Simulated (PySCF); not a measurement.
Simulated C 1s region for `CC(C)C=O`, binding energy against the vacuum level.

Every computed line was given a Gaussian of 0.7 eV full width at half maximum and an area set by the number of equivalent atoms; the highest printed point is 100. Theory: delta-SCF UKS SCAN, pcX-2 on the ionised atom, pcseg-1 elsewhere, spin-free X2C (PySCF).

binding energy (eV), intensity and a bar:
```
    289.7          0 
    289.8          1 
    289.9          2 
    290.0          4 #
    290.1          9 ###
    290.2         17 #####
    290.3         29 #########
    290.4         46 ##############
    290.5         64 ###################
    290.6         82 ########################
    290.7         94 ############################
    290.8        100 ##############################
    290.9         98 #############################
    291.0         90 ###########################
    291.1         78 #######################
    291.2         64 ###################
    291.3         49 ###############
    291.4         35 ###########
    291.5         24 #######
    291.6         14 ####
    291.7          8 ##
    291.8          4 #
    291.9          2 #
    292.0          1 
    292.1          0 
    292.2          0 
    292.3          0 
    292.4          0 
    292.5          0 
    292.6          1 
    292.7          2 
    292.8          4 #
    292.9          7 ##
    293.0         13 ####
    293.1         20 ######
    293.2         29 #########
    293.3         36 ###########
    293.4         40 ############
    293.5         40 ############
    293.6         36 ###########
    293.7         29 #########
    293.8         20 ######
    293.9         13 ####
    294.0          7 ##
    294.1          4 #
    294.2          2 
    294.3          1 
    294.4          0
```

Problem. How many maxima does the curve show, and how many computed lines lie under it?

Solution. The curve has 2 maxima (at 290.8 and 293.4 eV). Under it lie 3 lines from 3 inequivalent carbon sites. At this width some lines have no maximum of their own.

Problem. Decompose the envelope and assign each component. Numbering: `[CH3:1][CH:2]([CH3:3])[CH:4]=[O:5]`.

Solution. 
```
position (eV)  relative area  line  atoms                    environment
       290.73              2  C 1s  C1/C3                  methyl carbon
       291.15              1  C 1s     C2  sp3 carbon next to a carbonyl
       293.45              1  C 1s     C4                aldehyde carbon
```

Problem. What are the centre and the root-mean-square width of the whole band?

Solution. The area-weighted mean of the lines is 291.52 eV. Their own spread about it is 1.13 eV (rms) and each Gaussian has σ = 0.7/2.355 = 0.30 eV; the variances add, which gives 1.17 eV.

Lowest listed C 1s: C1/C3, bonded to C and 3 H. Highest, 2.72 eV above it: C4, bonded to O (double bond), C and H. The widest gap between neighbouring values is 2.30 eV, between 291.15 and 293.45 eV.

The curve has no shake-up lines and no vibrational structure. One atom of each set of topologically equivalent atoms was ionised and stands for the set; in this conformer not all members are related by symmetry, and their own values weren't computed. Geometry: PBE0-D3(BJ)/def2-SVP, one conformer, isolated molecule.

Hardware: one thread of an Arm Neoverse V2, on a shared host. Cost: 26 s of wall time.

Shape of the structure used: `[CH3:1][CH:2]([CH3:3])[CH:4]=[O:5]`: C1–C2–C4–O5 0°.
